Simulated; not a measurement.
The input, for the program:

```yaml
crystal:
  periodic: [false, false, false]
  atoms:
    - {symbol: B, position_ang: [0.000000, 0.000000, 0.858848]}
    - {symbol: N, position_ang: [0.000000, 0.000000, -0.508608]}
    - {symbol: H, position_ang: [0.000000, -0.840950, -1.072031]}
    - {symbol: H, position_ang: [0.000000, 0.840950, -1.072031]}
basis:
  gaussian: {orbitals: cc-pVDZ}
correlation: {method: sc_nevpt2, electrons: outside_noble_gas, active_space: {window: {electrons: 2, orbitals: 2}}}
magnetization: {spin_polarized: true, initial_magnetization: 0}
```

```sh
$ dft run in.yaml --threads 1 --pin off --events-out ev --progress --plain --max-ram 2393MiB
```

Question: One thing in this input was set wrong on purpose, beside settings that are merely unusual. What is the gravest fault, and what does the program do?

Answer: Active space on unrestricted orbitals. How the run ends: refused.
```
Error: invalid value for `correlation.active_space`: it starts from restricted Hartree–Fock orbitals; set hamiltonian.xc: hf without magnetization.spin_polarized
```

The run behind this (4 atoms in its input) lasted 0.03 s of wall time on one thread of Arm Neoverse V1. The host was shared, and the program was a development build.
